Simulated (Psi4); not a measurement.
# AlF2 (SMILES [F][Al][F]): UM06-2X/def2-TZVPD (sweep point 8)

Aim: the energy of AlF2. Input form: a Python script.

Program for the calculation: Psi4 1.11.

## Step 1: Starting point

The species is AlF2 (3 atoms), meant as a doublet with charge 0. SMILES: `[F][Al][F]`. Geometry: relaxed at PBE0-D4/def2-TZVP.

Bond lengths: F1–Al2 1.647 Å, Al2–F3 1.647 Å. Angles: F1–Al2–F3 119.7°.

## Step 2: A single-point energy at UM06-2X/def2-TZVPD (sweep point 8)

job.py reads:

```python
import psi4

psi4.set_memory(1600000000)
psi4.set_num_threads(1)
psi4.set_output_file('alf2.out', False)

m = psi4.geometry("""
0 2
F      0.533000    -1.361200     0.136400
Al     0.388700     0.275400     0.245200
F     -0.932500     1.021000    -0.394800
symmetry c1
""")

psi4.set_options({
    'basis': 'def2-TZVPD',
    'reference': 'uks',
    'puream': True,
    'scf_type': 'pk',
    'dft_radial_points': 99,
    'dft_spherical_points': 590,
    'maxiter': 150,
})

e_tot = psi4.energy("m06-2x", molecule=m)
print(f'm06-2x energy: {e_tot:.10f} Eh')
```

Run with:

```sh
$ python job.py
```

alf2.out:

```text
Psi4 1.11 release

   => Loading Basis Set <=

    Name: DEF2-TZVPD
    Role: ORBITAL
    Keyword: BASIS

         ---------------------------------------------------------
                                   SCF
                              UKS Reference
                        1 Threads,   1525 MiB Core
         ---------------------------------------------------------

  ==> Geometry <==

    Molecular point group: c1
    Full point group: Cs

    Geometry (in Angstrom), charge = 0, multiplicity = 2:

       Center              X                  Y                   Z               Mass
    ------------   -----------------  -----------------  -----------------  -----------------
         F            0.481101511460    -1.383050572050    -0.000000000000    18.998403162730
         AL           0.407001921208     0.261828979991    -0.000000000000    26.981538530000
         F           -1.059125776173     1.011200967039     0.000000000000    18.998403162730

  Running in c1 symmetry.

  Rotational constants: A =      1.55996  B =      0.21896  C =      0.19201 [cm^-1]
  Rotational constants: A =  46766.27906  B =   6564.33868  C =   5756.34987 [MHz]
  Nuclear repulsion =   90.260752901983039

  Charge       = 0
  Multiplicity = 2
  Electrons    = 31
  Nalpha       = 16
  Nbeta        = 15

  ==> Algorithm <==

  SCF Algorithm Type is PK.
  DIIS enabled.
  MOM disabled.
  Fractional occupation disabled.
  Guess Type is SAD.
  Energy threshold   = 1.00e-06
  Density threshold  = 1.00e-06
  Integral threshold = 1.00e-12

  ==> Primary Basis <==

  Basis Set: DEF2-TZVPD
    Blend: DEF2-TZVPD
    Number of shells: 43
    Number of basis functions: 123
    Number of Cartesian functions: 141
    Spherical Harmonics?: true
    Max angular momentum: 3

  ==> DFT Potential <==

   => LibXC <=

    Version 7.1.2

   => Composite Functional: M06-2X <=

    Deriv               =              1
    GGA                 =           TRUE
    Meta                =           TRUE

    Exchange Hybrid     =           TRUE
    MP2 Hybrid          =          FALSE

   => Exchange Functionals <=

    1.0000   XC_HYB_MGGA_X_M06_2X

   => Exact (HF) Exchange <=

    0.5400               HF

   => Correlation Functionals <=

    1.0000   XC_MGGA_C_M06_2X

   => LibXC Density Thresholds  <==

    XC_MGGA_C_M06_2X:  1.00E-12
    XC_HYB_MGGA_X_M06_2X:  1.00E-15

   => Molecular Quadrature <=

    Radial Scheme          =       TREUTLER
    Pruning Scheme         =           NONE
    Nuclear Scheme         =       TREUTLER

    Blocking Scheme        =         OCTREE
    BS radius alpha        =              1
    Pruning alpha          =              1
    Radial Points          =             99
    Spherical Points       =            590
    Total Points           =         170882
    Total Blocks           =           1356
    Max Points             =            256
    Max Functions          =            120
    Weights Tolerance      =       1.00E-15

  ==> Integral Setup <==

  Using in-core PK algorithm.
   Calculation information:
      Number of atoms:                   3
      Number of AO shells:              43
      Number of primitives:             75
      Number of atomic orbitals:       141
      Number of basis functions:       123

      Integral cutoff                 1.00e-12
      Number of threads:                 1

  Performing in-core PK
  Using 58163502 doubles for integral storage.
  We computed 409882 shell quartets total.
  Whereas there are 447931 unique shell quartets.

  ==> DiskJK: Disk-Based J/K Matrices <==

    J tasked:                  Yes
    K tasked:                  Yes
    wK tasked:                  No
    Memory [MiB]:             1029
    Schwarz Cutoff:          1E-12

  Cached 9.1% of DFT collocation blocks in 0.108 [GiB].

  Minimum eigenvalue in the overlap matrix is 9.2820048271E-04.
  Reciprocal condition number of the overlap matrix is 1.5745627914E-04.
    Using symmetric orthogonalization.

  ==> Pre-Iterations <==

  SCF Guess: Superposition of Atomic Densities via on-the-fly atomic UHF (no occupation information).

   -------------------------
    Irrep   Nso     Nmo
   -------------------------
     A        123     123
   -------------------------
    Total     123     123
   -------------------------

  ==> Iterations <==

                        Total Energy        Delta E     RMS |[F,P]|

   @UKS iter SAD:  -441.38734035143580   -4.41387e+02   0.00000e+00
   @UKS iter   1:  -442.10986136847936   -7.22521e-01   5.14335e-03 DIIS/ADIIS
   @UKS iter   2:  -441.88885898359956    2.21002e-01   8.28380e-03 DIIS/ADIIS
   @UKS iter   3:  -442.23979623511798   -3.50937e-01   5.08646e-04 DIIS/ADIIS
   @UKS iter   4:  -442.24215941701567   -2.36318e-03   1.54355e-04 DIIS/ADIIS
   @UKS iter   5:  -442.24233806707667   -1.78650e-04   5.57415e-05 DIIS
   @UKS iter   6:  -442.24237926841818   -4.12013e-05   3.13628e-05 DIIS
   @UKS iter   7:  -442.24238965256814   -1.03841e-05   8.39028e-06 DIIS
   @UKS iter   8:  -442.24239100351957   -1.35095e-06   1.71318e-06 DIIS
   @UKS iter   9:  -442.24239104703031   -4.35107e-08   6.31757e-07 DIIS
  Energy and wave function converged.

  ==> Post-Iterations <==

   Electrons on quadrature grid:
      Nalpha   =   16.0000004707 ; deviation = 4.707e-07
      Nbeta    =   15.0000005157 ; deviation = 5.157e-07
      Ntotal   =   31.0000009865 ; deviation = 9.865e-07

   @Spin Contamination Metric:   8.757362454E-04
   @S^2 Expected:                7.500000000E-01
   @S^2 Observed:                7.508757362E-01
   @S   Expected:                5.000000000E-01
   @S   Observed:                5.000000000E-01

    Orbital Energies [Eh]
    ---------------------

    Alpha Occupied:

       1A    -56.898535     2A    -25.224257     3A    -25.224252
       4A     -4.427976     5A     -2.931120     6A     -2.930974
       7A     -2.928342     8A     -1.308846     9A     -1.301188
      10A     -0.590308    11A     -0.555772    12A     -0.529220
      13A     -0.524112    14A     -0.510782    15A     -0.505588
      16A     -0.293183

    Alpha Virtual:

      17A     -0.026370    18A      0.020325    19A      0.038869
      20A      0.044719    21A      0.078970    22A      0.082793
      23A      0.083463    24A      0.086046    25A      0.087907
      26A      0.138638    27A      0.138938    28A      0.139502
      29A      0.189282    30A      0.190371    31A      0.193194
      32A      0.259233    33A      0.267214    34A      0.267783
      35A      0.277316    36A      0.288983    37A      0.295575
      38A      0.310239    39A      0.356405    40A      0.358794
      41A      0.460157    42A      0.503823    43A      0.528466
      44A      0.560967    45A      0.600164    46A      0.604379
      47A      0.626158    48A      0.651307    49A      0.659456
      50A      0.674413    51A      0.682976    52A      0.742808
      53A      0.782172    54A      0.793519    55A      0.817343
      56A      0.818387    57A      0.855486    58A      0.862377
      59A      0.887747    60A      0.889720    61A      0.904311
      62A      0.971130    63A      1.039225    64A      1.053110
      65A      1.095443    66A      1.176115    67A      1.178947
      68A      1.203446    69A      1.243636    70A      1.250938
      71A      1.463346    72A      1.498709    73A      2.038319
      74A      2.061303    75A      2.235022    76A      2.305547
      77A      2.327873    78A      2.331410    79A      2.360164
      80A      2.412456    81A      2.427452    82A      2.456992
      83A      2.591402    84A      2.731926    85A      2.841922
      86A      3.412418    87A      3.463374    88A      3.502930
      89A      3.554953    90A      3.832964    91A      3.906622
      92A      4.217887    93A      4.246300    94A      6.912758
      95A      6.918876    96A      6.923765    97A      6.924237
      98A      6.924401    99A      6.932027   100A      6.934880
     101A      6.948916   102A      6.970134   103A      6.975202
     104A      6.978351   105A      6.978475   106A      6.994756
     107A      7.005969   108A      7.718423   109A      8.465137
     110A      8.479375   111A      8.479751   112A      8.481133
     113A      8.529914   114A      8.547588   115A      8.560013
     116A      8.640405   117A      8.713813   118A      8.838475
     119A      9.326102   120A      9.484785   121A      9.864307
     122A     57.263290   123A     57.307374

    Beta Occupied:

       1A    -56.894071     2A    -25.222065     3A    -25.222060
       4A     -4.422179     5A     -2.929259     6A     -2.926313
       7A     -2.924041     8A     -1.301654     9A     -1.293961
      10A     -0.576345    11A     -0.539224    12A     -0.522260
      13A     -0.521425    14A     -0.509317    15A     -0.502388

    Beta Virtual:

      16A     -0.195267    17A     -0.083716    18A     -0.013068
      19A      0.005383    20A      0.053763    21A      0.076139
      22A      0.079940    23A      0.082722    24A      0.087164
      25A      0.106174    26A      0.142098    27A      0.144762
      28A      0.152334    29A      0.181572    30A      0.186305
      31A      0.198669    32A      0.200318    33A      0.217515
      34A      0.236066    35A      0.236513    36A      0.247996
      37A      0.264406    38A      0.275224    39A      0.321347
      40A      0.343513    41A      0.429959    42A      0.463515
      43A      0.479850    44A      0.498140    45A      0.572598
      46A      0.598358    47A      0.600941    48A      0.609179
      49A      0.617514    50A      0.666249    51A      0.666499
      52A      0.698727    53A      0.712024    54A      0.730888
      55A      0.757053    56A      0.763091    57A      0.795823
      58A      0.818738    59A      0.833103    60A      0.855611
      61A      0.886452    62A      0.921638    63A      1.014293
      64A      1.016702    65A      1.049274    66A      1.148569
      67A      1.160460    68A      1.172117    69A      1.179216
      70A      1.233153    71A      1.456008    72A      1.479682
      73A      2.034532    74A      2.036035    75A      2.244684
      76A      2.303834    77A      2.326525    78A      2.330959
      79A      2.362105    80A      2.411604    81A      2.431569
      82A      2.456203    83A      2.575946    84A      2.735235
      85A      2.845000    86A      3.412313    87A      3.464505
      88A      3.501492    89A      3.550403    90A      3.836804
      91A      3.911073    92A      4.221479    93A      4.246700
      94A      6.911106    95A      6.917575    96A      6.923085
      97A      6.923535    98A      6.923594    99A      6.930935
     100A      6.933122   101A      6.947036   102A      6.967743
     103A      6.972231   104A      6.975445   105A      6.975446
     106A      6.992058   107A      7.002696   108A      7.718352
     109A      8.465318   110A      8.480244   111A      8.480523
     112A      8.481978   113A      8.533871   114A      8.552591
     115A      8.563544   116A      8.642361   117A      8.719153
     118A      8.845744   119A      9.341012   120A      9.505673
     121A      9.877605   122A     57.263120   123A     57.307071

    Final Occupation by Irrep:
              A
    DOCC [    15 ]
    SOCC [     1 ]
    NA   [    16 ]
    NB   [    15 ]

  @UKS Final Energy:  -442.24239104703031

   => Energetics <=

    Nuclear Repulsion Energy =             90.2607529019830395
    One-Electron Energy =                -796.4837588142866025
    Two-Electron Energy =                 282.8749997731601411
    DFT Exchange-Correlation Energy =     -18.8943849078869519
    Empirical Dispersion Energy =           0.0000000000000000
    VV10 Nonlocal Energy =                  0.0000000000000000
    Total Energy =                       -442.2423910470303099

  UHF NO Occupations:
  HONO-2 :   14  A 1.9998558
  HONO-1 :   15  A 1.9998319
  HONO-0 :   16  A 1.0000000
  LUNO+0 :   17  A 0.0001681
  LUNO+1 :   18  A 0.0001442
  LUNO+2 :   19  A 0.0000720
  LUNO+3 :   20  A 0.0000152

Computation Completed

Properties will be evaluated at   0.000000,   0.000000,   0.000000 [a0]

Properties computed using the SCF density matrix

 Multipole Moments:

 ------------------------------------------------------------------------------------
     Multipole            Electronic (a.u.)      Nuclear  (a.u.)        Total (a.u.)
 ------------------------------------------------------------------------------------

 L = 1.  Multiply by 2.5417464519 to convert [e a0] to [Debye]
 Dipole X            :          0.5092611            0.1678201            0.6770813
 Dipole Y            :          0.3276238            0.1079606            0.4355844
 Dipole Z            :          0.0000000           -0.0000000            0.0000000
 Magnitude           :                                                    0.8050918

 ------------------------------------------------------------------------------------

	total time  =         17 seconds =       0.28 minutes
```

Standard output:

```text
m06-2x energy: -442.2423910470 Eh
```

Run time: 17 s. Hardware: 1 thread of Intel Xeon 6975P-C (Granite Rapids), shared host; peak memory 0.78 GiB.

## Step 3: Summary of results

At UM06-2X/def2-TZVPD (sweep point 8):

| quantity | value |
| --- | --- |
| total energy | -442.24239 Eh |
| dipole moment | 2.05 D |
| HOMO energy (highest over α and β) | -7.98 eV |
| LUMO energy (lowest over α and β) | -5.31 eV |
| ⟨S²⟩ | 0.751 |
